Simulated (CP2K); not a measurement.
# MNDO run of C2H6Si (SMILES C[Si]C)

Aim: the vertical singlet–triplet gap of C2H6Si at MNDO, from 2 runs. 

The results are computed with CP2K 2026.2.

## (1) The structure to begin with

The species is C2H6Si (9 atoms), meant as a singlet with charge 0. As SMILES, `C[Si]C`. The shape is that of a PBE0-D4/def2-TZVP optimisation.

Bond lengths: C1–Si2 1.896 Å, Si2–C3 1.896 Å, C1–H4 1.102 Å, C1–H5 1.091 Å, C1–H6 1.095 Å, C3–H7 1.095 Å, C3–H8 1.091 Å, C3–H9 1.102 Å. Some angles: C1–Si2–C3 97.8°, Si2–C1–H4 105.3°, Si2–C1–H5 113.7°, Si2–C1–H6 114.0°, Si2–C3–H7 113.9°, Si2–C3–H8 113.7°, Si2–C3–H9 105.3°, H4–C1–H5 107.1°, H4–C1–H6 106.4°, H5–C1–H6 109.8°.

## (2) A single-point energy at MNDO

File molecule.xyz:

```xyz
9

C     -0.527400     1.047300    -0.805300
Si     0.896800    -0.199700    -0.912800
C      0.601900    -1.069400     0.746000
H     -1.430700     0.480400    -1.082200
H     -0.439700     1.875000    -1.511000
H     -0.703500     1.436700     0.202600
H     -0.455600    -1.193000     1.001000
H      1.117900    -2.026600     0.837300
H      1.028800    -0.397000     1.507100
```

File job.inp:

```
&GLOBAL
   PROJECT_NAME job
   RUN_TYPE ENERGY
   PRINT_LEVEL MEDIUM
&END

&FORCE_EVAL
   METHOD QS
   &DFT
      CHARGE 0
      MULTIPLICITY 1
      &QS
         METHOD MNDO
         EPS_DEFAULT 1.0E-10
         &SE
            &COULOMB
               CUTOFF [angstrom] 50
               RC_RANGE [angstrom] 0
            &END
            &EXCHANGE
               CUTOFF [angstrom] 50
               RC_RANGE [angstrom] 0
            &END
         &END
      &END
      &POISSON
         PERIODIC NONE
         POISSON_SOLVER ANALYTIC
      &END
      &SCF
         SCF_GUESS ATOMIC
         EPS_SCF 1.0E-06
         MAX_SCF 50
         &OT ON
            MINIMIZER DIIS
            PRECONDITIONER FULL_ALL
         &END
         &OUTER_SCF
            EPS_SCF 1.0E-06
            MAX_SCF 10
         &END
      &END
      &PRINT
         &MOMENTS
            PERIODIC F
            REFERENCE COM
            MAX_MOMENT 1
         &END
         &MO_CUBES
            NLUMO 1
            NHOMO -1
            WRITE_CUBE F
         &END
         &HIRSHFELD OFF
         &END
      &END
   &END
   &SUBSYS
      # vacuum box
      &CELL
         ABC [angstrom] 14.5 15.9 15
         PERIODIC NONE
      &END
      &TOPOLOGY
         COORD_FILE_NAME molecule.xyz
         COORD_FILE_FORMAT XYZ
         &CENTER_COORDINATES
         &END
      &END
   &END
&END
```

The run is started by

```console
OMP_NUM_THREADS=1 cp2k.psmp job.inp > job.out
```

What it wrote:

```text
CP2K| version string:                                       CP2K version 2026.2
[...]
 GLOBAL| Method name                                                        CP2K
[...]
 GLOBAL| Run type                                                         ENERGY
[...]
                             - Atoms:                                          9
[...]
                             - Spherical basis functions:                     18
[...]
 Number of electrons:                                                         18
[...]
     1 OT DIIS     0.15E+00    0.0     0.47063473       -12.0950234693 -1.21E+01
[...]
     4 OT DIIS     0.15E+00    0.0     0.00000063       -15.6823814440 -1.76E-10
  *** SCF run converged in     4 steps ***
  Core-core repulsion energy [eV]:                            823.62174069377534
  Core Hamiltonian energy [eV]:                              -635.76907312982667
  Two-electron integral energy [eV]:                        -1229.18393764519556
  Electronic energy [eV]:                                   -1250.36104195242433
  Total energy [eV]:                                         -426.73930125864911
  Atomic reference energy [eV]:                               428.35564553922052
  Heat of formation [kcal/mol]:                                37.27378754812872
[...]
 SE_DIPOLE| Moment [Debye]         -0.03469950       0.00772092       0.03549638
 SE_DIPOLE| Derivative [a.u.]       0.00000000       0.00000000       0.00000000
 *** WARNING in qs_scf_post_se.F:140 :: Printing of MO cube files not ***
 *** implemented for Semi-Empirical method.                           ***
 ENERGY| Total FORCE_EVAL ( QS ) energy [hartree]            -15.682381444037834
[...]
```

Run time: 1 s. Hardware: 1 thread of Arm Neoverse N1, shared host; peak memory 0.14 GiB.

## (3) The triplet, same level

molecule.xyz is that of step 2.

File run.inp:

```
&GLOBAL
  PROJECT_NAME run
  RUN_TYPE ENERGY
  PRINT_LEVEL MEDIUM
&END GLOBAL

&FORCE_EVAL
  METHOD QUICKSTEP
  &DFT
    MULTIPLICITY 3
    UKS T
    &QS
      METHOD MNDO
      EPS_DEFAULT 1.0E-10
      &SE
        &COULOMB
          CUTOFF [angstrom] 50
          RC_RANGE [angstrom] 0
        &END COULOMB
        &EXCHANGE
          CUTOFF [angstrom] 50
          RC_RANGE [angstrom] 0
        &END EXCHANGE
      &END SE
    &END QS
    &POISSON
      PERIODIC NONE
      POISSON_SOLVER ANALYTIC
    &END POISSON
    &SCF
      SCF_GUESS ATOMIC
      EPS_SCF 1.0E-06
      MAX_SCF 40
      &OT
        MINIMIZER DIIS
        PRECONDITIONER FULL_ALL
      &END OT
      &OUTER_SCF
        EPS_SCF 1.0E-06
        MAX_SCF 5
      &END OUTER_SCF
    &END SCF
    &PRINT
      &MOMENTS
        PERIODIC F
        REFERENCE COM
        MAX_MOMENT 1
      &END MOMENTS
      &MO_CUBES
        NLUMO 3
        NHOMO -1
        WRITE_CUBE F
      &END MO_CUBES
      &HIRSHFELD OFF
      &END HIRSHFELD
    &END PRINT
  &END DFT
  &SUBSYS
    &CELL
      ABC 14.5 15.9 15
      PERIODIC NONE
    &END CELL
    &TOPOLOGY
      COORD_FILE_NAME molecule.xyz
      COORD_FILE_FORMAT XYZ
      &CENTER_COORDINATES
      &END CENTER_COORDINATES
    &END TOPOLOGY
  &END SUBSYS
&END FORCE_EVAL
```

The run is started by

```console
OMP_NUM_THREADS=1 cp2k.psmp run.inp > run.out
```

What it wrote:

```text
CP2K| version string:                                       CP2K version 2026.2
[...]
 GLOBAL| Method name                                                        CP2K
[...]
 GLOBAL| Run type                                                         ENERGY
[...]
                             - Atoms:                                          9
[...]
                             - Spherical basis functions:                     18
[...]
 Number of electrons:                                                         10
[...]
     1 OT DIIS     0.15E+00    0.0     0.23492753       -11.9702466761 -1.20E+01
[...]
    20 OT DIIS     0.15E+00    0.0     0.00000050       -15.6649215714 -1.56E-09
  *** SCF run converged in    20 steps ***
  Core-core repulsion energy [eV]:                            823.62174069377534
  Core Hamiltonian energy [eV]:                              -627.64398105141993
  Two-electron integral energy [eV]:                        -1244.48390720645648
  Electronic energy [eV]:                                   -1249.88593465464828
  Total energy [eV]:                                         -426.26419396087283
  Atomic reference energy [eV]:                               428.35564553922052
  Heat of formation [kcal/mol]:                                48.23002298184380
[...]
 SE_DIPOLE| Moment [Debye]         -0.66517029       0.14604782       0.68303207
 SE_DIPOLE| Derivative [a.u.]       0.00000000       0.00000000       0.00000000
 *** WARNING in qs_scf_post_se.F:140 :: Printing of MO cube files not ***
 *** implemented for Semi-Empirical method.                           ***
 ENERGY| Total FORCE_EVAL ( QS ) energy [hartree]            -15.664921571350696
[...]
```

Run time: 1.8 s. Hardware: 1 thread of Arm Neoverse N1, shared host; peak memory 0.14 GiB.

## (4) Summary of results

At MNDO:

| quantity | value |
| --- | --- |
| singlet: total energy | -15.68238 Eh |
| singlet: dipole moment | 0.05 D |
| singlet: heat of formation | 37.3 kcal/mol |
| triplet: total energy | -15.66492 Eh |
| triplet: dipole moment | 0.96 D |
| triplet: heat of formation | 48.2 kcal/mol |
| vertical energy of the triplet above the singlet | 0.475 eV |

What this shows: At this shape the triplet lies 0.48 eV (11.0 kcal/mol) above the singlet. Mulliken charges (singlet) run from -0.37 on C1 to +0.77 on Si2.
